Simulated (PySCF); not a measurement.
Isomers of C4H5Cl, one GFN2-xTB conformer each. Single-point energies are computed at PBE0/pcSseg-1 (PySCF, gas phase, no added dispersion term), electronic only.

```tsv
SMILES	GFN2-xTB relative energy (kJ/mol)
C=C=CCCl	35.7
C#CCCCl	28.6
C[C@H]1C=C1Cl	78.9
ClC=C1CC1	0.0
```

Conformers: `[CH2:1]=[C:2]=[CH:3][CH2:4][Cl:5]` with C2–C3–C4–Cl5 -109°; `[CH:1]#[C:2][CH2:3][CH2:4][Cl:5]` with C2–C3–C4–Cl5 180°.

Question: What does PBE0/pcSseg-1 give for the same structures?

Answer: 
```
       SMILES  PBE0/pcSseg-1 E (Eh)  PBE0/pcSseg-1 (kJ/mol)  GFN2-xTB (kJ/mol)  point group
     C=C=CCCl            -615.18596                     0.0               35.7           C1
    ClC=C1CC1            -615.18411                     4.9                0.0           Cs
      C#CCCCl            -615.18050                    14.3               28.6           Cs
C[C@H]1C=C1Cl            -615.15725                    75.4               78.9           C1
```

GFN2-xTB puts ClC=C1CC1 lowest instead; measured from each level's own lowest isomer, the values differ by up to 35.7 kJ/mol (C=C=CCCl: 35.7 against 0.0). As drawn, the lowest has cumulated double bonds, which the highest lacks; the highest has a three-membered ring, which the lowest lacks. Neighbours about 10 kJ/mol apart or less (C=C=CCCl and ClC=C1CC1; ClC=C1CC1 and C#CCCCl) can change places with a better method, another conformer or zero-point energy.

Question: Which frontier levels, dipoles and rotational constants go with these structures?

Answer: 
```csv
SMILES,"HOMO (eV, PBE0/pcSseg-1)",LUMO (eV),dipole (D),"A, B, C (MHz)"
C=C=CCCl,-7.76,-0.35,2.21,"13888, 1685, 1608"
ClC=C1CC1,-7.23,-0.10,2.08,"14424, 2061, 1847"
C#CCCCl,-8.13,0.30,1.55,"26702, 1508, 1454"
C[C@H]1C=C1Cl,-7.16,-0.05,1.09,"9448, 2405, 2054"
```

Question: As an exercise, what shares would exp(−E/RT) give at 298.15 K from these electronic energies alone (no entropy, no degeneracies)?

Answer: RT = 2.479 kJ/mol: C=C=CCCl 87.4 %, ClC=C1CC1 12.3 %, C#CCCCl 0.3 %, C[C@H]1C=C1Cl under 0.1 %.

Run times: 4 timed runs behind this (PBE0/pcSseg-1 NMR shielding; inputs of 10 atoms) took 6.3 to 9.9 s of wall time each, on one thread of Arm Neoverse V1 (where recorded). Some hosts were shared with other jobs.
